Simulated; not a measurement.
System: fluorite CdF2. Method: CAM-B3LYP (PAW).

From the output:

```
WARN output.stress: scf.exx.energy_threshold = 1e-6 eV is looser than the 3e-8 eV advised for a stress under a hybrid functional (1e-8 eV for each atom of the …
Crystal: 3 atoms, lattice volume = 39.104 Å³
Basis set: ecut = 460 eV, 893 PW (Γ), exchange–correlation on 54×54×54 points (8 copies of the dense FFT grid, shifted against one another)
Bands: 21, of which v1, the nominal top of the filled ones, is band 17 counted from 1 (16 counted from 0)
Symmetry: 48 space group operations
Space group: Fm-3m (ITA 225), of the structure as read, at distance tolerance 3.4e-5 Å
k-points: 29 of 512
SCF iter   1: F=—  HF=-9907.044881 eV  |F-HF|=—  |Δ(HF+E_count)|=         —  Δρ=1.72e-2  dr2=5.96e-2
SCF iter   2: F=—  HF=-9907.032274 eV  |F-HF|=—  |Δ(HF+E_count)|=   1.26e-2  Δρ=8.35e-3  dr2=1.91e-2
  ...
Crystal: 3 atoms, lattice volume = 39.104 Å³
Initial density: handed on by an earlier stage of this run
Functional: x = b88 + 0.19 (exact − b88) at short range (ω = 0.6236096211265042 Å⁻¹) + 0.65 (exact − b88) at long range (ω = 0.6236096211265042 Å⁻¹), c = 0.19 vwn5 + 0.81 lyp
Crystal: 3 atoms, lattice volume = 39.104 Å³
SCF iter   5: F=—  HF=-9896.536545 eV  |F-HF|=—  |Δ(HF+E_count)|=  8.00e-10  Δρ=1.18e-6  dr2=4.63e-10
SCF iter   6: F=-9896.536545 eV  HF=-9896.536545 eV  |F-HF|=1.31e-10  |Δ(HF+E_count)|=  1.46e-10  Δρ=7.61e-7  dr2=1.47e-10
SCF 3 converged in 6 iterations: F = -9896.536545 eV  dr2 = 1.47e-10
Free energy (F): -9896.536545 eV
Internal energy: -9896.536545 eV  (E = F + TS)
E sigma→0 (E₀):  -9896.536545 eV
Fermi energy:    7.290818 eV
--- Forces (eV/Å), atoms counted from 1 ---
  atom   1  Cd     0.00000000    -0.00000000     0.00000000
  atom   2  F     -0.00000000     0.00000000     0.00000000
  atom   3  F     -0.00000000     0.00000000     0.00000000
--- Stress (GPa, compression-positive) ---
        0.859729       0.000000       0.000000
       -0.000000       0.859729      -0.000000
        0.000000       0.000000       0.859729
  P = ⅓ Tr σ = 0.8597 GPa (8.597 kbar)
```

### Question
Write an input file that could have produced this run (the log leaves some choices open).

### Answer
Several could match; the one computed here: 
Input:
```yaml
crystal:
  lattice:
    - [-2.694, -2.694, 0.0]
    - [-2.694, 0.0, -2.694]
    - [0.0, -2.694, -2.694]
  atoms:
    - { symbol: Cd, position: [0.0, 0.0, 0.0] }
    - { symbol: F, position: [0.25, 0.25, 0.25] }
    - { symbol: F, position: [0.75, 0.75, 0.75] }
basis:
  ecutwfc: 460
  ecutrho_ratio: 4
  xc_grid: 2
kpoints:
  mp_grid: { grid: [8, 8, 8] }
hamiltonian:
  xc: cam_b3lyp
  dispersion: none
  pseudopotentials: { kind: paw }
scf:
  occupations: { method: fermi_dirac, width: 0.01 }
  convergence: { dr2_threshold: 0.0000000003 }
output:
  forces: true
  stress: true
  eigenvalues: true
```

The PAW data were made under PBE.

Note: cell and atoms aren't relaxed at this level (pressure 0.9 GPa).

Computing time: about 2.3 core-minutes (a rough figure).
